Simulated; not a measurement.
# Relaxing SeI2

Method: DFT PBE, scalar-relativistic, plane waves, PAW. Cutoff 420 eV, Γ-centred k mesh, Gaussian smearing, no spin polarisation in the final step.

The start puts SeI2 on the fluorite structure type (Fm-3m, No. 225), with Se in place of Ca, I in place of F, at a guessed volume.

```
Se I
1.0
     0.00000    4.05410    4.05410
     4.05410    0.00000    4.05410
     4.05410    4.05410    0.00000
Se I
1 2
Direct
  0.00000 0.00000 0.00000
  0.25000 0.25000 0.25000
  0.75000 0.75000 0.75000
```

Cell and atoms relax at zero pressure; the relaxation can't lower the symmetry of the start.

Formation energies are uncorrected and refer to the elements' standard structures at the same level.

Problem. Describe the relaxed structure.

Solution. It keeps Fm-3m (No. 225). The result has the fluorite structure. Conventional cell: a = 7.578 Å. Around Se lie 8 I at 3.28 Å; around I lie 4 Se at 3.28 Å and 6 I at 3.79 Å.

```cif
data_structure
_symmetry_space_group_name_H-M 'Fm-3m'
_symmetry_Int_Tables_number 225
_cell_length_a 7.5783
_cell_length_b 7.5783
_cell_length_c 7.5783
_cell_angle_alpha 90.000
_cell_angle_beta 90.000
_cell_angle_gamma 90.000
_cell_volume 435.22
loop_
_atom_site_label
_atom_site_type_symbol
_atom_site_symmetry_multiplicity
_atom_site_Wyckoff_symbol
_atom_site_fract_x
_atom_site_fract_y
_atom_site_fract_z
_atom_site_occupancy
Se1 Se 4 a 0.00000 0.00000 0.00000 1
I1 I 8 c 0.25000 0.75000 0.75000 1
```

Problem. What are its volume, energy, density and gap?

Solution. The volume per atom is 36.27 Å³ and the density is 5.08 g/cm³. The energy over the elements is 0.68 eV/atom and the gap on the 10×10×10 mesh is 0 eV (a metal).

The final run used a 10×10×10 mesh on its 3-atom cell and 0.10 eV smearing. The k mesh leaves about 4 meV/atom of noise in metals. Spin–orbit coupling is left out. A structure relaxed within its symmetry needn't be a true minimum. The steps took about 90 core-seconds in all.

Cost: 3 runs of about 1.5 core-minutes in all, on Intel Xeon Platinum 8259CL (Skylake/Cascade Lake) (shared hosts).